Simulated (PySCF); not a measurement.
# Which setting was changed?

All runs: PySCF with density fitting, gas phase, non-relativistic, closed shells, each molecule at its own PBE0-D3(BJ)/def2-TZVP geometry. Shieldings use GIAOs. Starting from B97-2/pcSseg-2, one thing was changed at a time: the functional to wB97X-D, the functional to KT3, the functional to PBE0.

Changes against B97-2/pcSseg-2 in 6 molecules:

```tsv
molecule	changed to	HOMO energy (eV)	mean 13C shielding (ppm)	mean 1H shielding (ppm)
N#Cc1ccccc1	wB97X-D	-1.96	-3.5	-0.10
N#Cc1ccccc1	KT3	+0.77	+6.6	+0.23
N#Cc1ccccc1	PBE0	-0.25	-2.2	-0.19
C#N	wB97X-D	-2.24	-3.7	+0.01
C#N	KT3	+1.11	+9.1	-0.20
C#N	PBE0	-0.30	-2.4	-0.08
C1CCC1	wB97X-D	-2.14	+2.3	+0.06
C1CCC1	KT3	+0.97	-4.6	-0.15
C1CCC1	PBE0	-0.26	+1.3	-0.11
CC1CC1	wB97X-D	-2.13	+1.0	0.00
CC1CC1	KT3	+0.94	-2.2	-0.02
CC1CC1	PBE0	-0.26	+0.8	-0.11
C=CCC	wB97X-D	-2.12	-0.9	-0.01
C=CCC	KT3	+0.86	+1.5	+0.03
C=CCC	PBE0	-0.26	-0.8	-0.14
CCPCC	wB97X-D	-2.10	+1.9	+0.04
CCPCC	KT3	+0.80	-3.5	-0.07
CCPCC	PBE0	-0.24	+1.2	-0.11
```

For `[C-]#[NH+]` the B97-2/pcSseg-2 run gave HOMO energy -8.91 eV, mean 13C shielding 8.0 ppm, mean 1H shielding 27.92 ppm. The changed runs lost their labels:

```
run  HOMO energy (eV)  mean 13C shielding (ppm)  mean 1H shielding (ppm)
  A             -7.83                      23.8                    27.53
  B            -11.22                       3.2                    28.04
  C             -9.18                       3.2                    27.86
```

**Question.** Which run belongs to which change?

**Answer.** A: KT3; B: wB97X-D; C: PBE0.

```
run  change of HOMO energy (eV), here / mean of the others  change of mean 13C shielding (ppm), here / mean of the others  change of mean 1H shielding (ppm), here / mean of the others  next best match
  A                                          +1.08 / +0.91                                                   +15.8 / +1.2                                                 -0.39 / -0.03             PBE0
  B                                          -2.31 / -2.12                                                    -4.8 / -0.5                                                  +0.12 / 0.00             PBE0
  C                                          -0.27 / -0.26                                                    -4.8 / -0.3                                                 -0.06 / -0.12              KT3
```

Each run is given to the change whose mean effect on the other molecules lies nearest, every quantity measured in units of its scatter between molecules.

**Question.** Would one quantity have been enough? Give each run to the change with the nearest mean effect on that quantity alone.

**Answer.** HOMO energy: 3 of 3 runs rightly; mean 13C shielding: 2 of 3 runs rightly; mean 1H shielding: 1 of 3 runs rightly.

Only sets that this rule tells apart clearly are shown.

Wall-clock times with 3 to 16 atoms in the input: B97-2/pcSseg-2 NMR shielding (7 runs), 0.86 to 47 s each; PBE0/pcSseg-2 NMR shielding (7 runs), 1.9 to 56 s each; wB97X-D/pcSseg-2 NMR shielding (7 runs), 1.1 to 63 s each; KT3/pcSseg-2 NMR shielding (7 runs), 1.4 to 67 s each. They ran on 1 to 2 threads of various Arm Neoverse and Intel Xeon processors. The times give a sense of scale, and aren't a controlled comparison. The hosts were shared with other jobs.
